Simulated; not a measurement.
Pulling on the N1–N2 bond in N2 (multiplicity 1 held). Energies count from the point at 1.091 Å.


Signs of static correlation in cc-pVTZ, with CASSCF(10,8), from runs.

```
R (Å)  T1 of restricted CCSD  ⟨S²⟩ of UHF  largest double amplitude of restricted CCSD  weight of the CASSCF reference in MRCISD               CASSCF natural occupations
-----  ---------------------  -----------  -------------------------------------------  ----------------------------------------  ---------------------------------------
0.873                  0.007        0.000                                        0.050                                     0.951  2.00 1.99 1.99 1.97 1.97 0.03 0.03 0.01
0.982                  0.009        0.000                                        0.071                                     0.949  2.00 1.99 1.99 1.96 1.96 0.05 0.05 0.01
1.091                  0.012        0.000                                        0.093                                     0.947  2.00 1.99 1.98 1.94 1.94 0.06 0.06 0.02
1.200                  0.016        0.464                                        0.116                                     0.945  2.00 1.99 1.97 1.92 1.92 0.09 0.09 0.03
1.309                  0.020        1.082                                        0.142                                     0.944  1.99 1.99 1.96 1.89 1.89 0.11 0.11 0.04
1.473                  0.026        1.612                                        0.184                                     0.941  1.99 1.99 1.94 1.83 1.83 0.18 0.18 0.07
1.636                  0.031            ?                                        0.234                                     0.938  1.99 1.99 1.90 1.73 1.73 0.28 0.28 0.11
1.909                  0.040        2.654                                            ?                                     0.935  2.00 1.99 1.74 1.42 1.42 0.58 0.58 0.26
2.182                  0.050        2.882                                        0.526                                     0.935  2.00 2.00 1.49 1.19 1.19 0.82 0.82 0.51
2.509                  0.061        2.970                                        0.722                                     0.936  2.00 2.00 1.28 1.08 1.08 0.92 0.92 0.72
2.945                  0.067        3.002                                        0.815                                     0.936  2.00 2.00 1.14 1.03 1.03 0.97 0.97 0.86
3.491                  0.067        3.011                                        0.846                                     0.936  2.00 2.00 1.06 1.01 1.01 0.99 0.99 0.94
4.364                  0.064        3.012                                        0.855                                     0.936  2.00 2.00 1.01 1.00 1.00 1.00 1.00 0.99
```

Question: What belongs in the gaps?

Answer: 
- 1.636, ⟨S²⟩ of UHF: 2.032
- 1.909, largest double amplitude of restricted CCSD: 0.348

Doubts at one or more of the structures used: a restricted determinant that unrestricted orbitals would lower (R-CCSD(T)/cc-pVTZ); other coupled-cluster roots lie near (R-CCSD(T)/cc-pVTZ); T1 above 0.05 (R-CCSD(T)/cc-pVTZ, U-CCSD(T)/cc-pVTZ); a spin-contaminated determinant (U-CCSD(T)/cc-pVTZ); the program's own flag: large difference (U-CCSD(T)/cc-pVTZ).
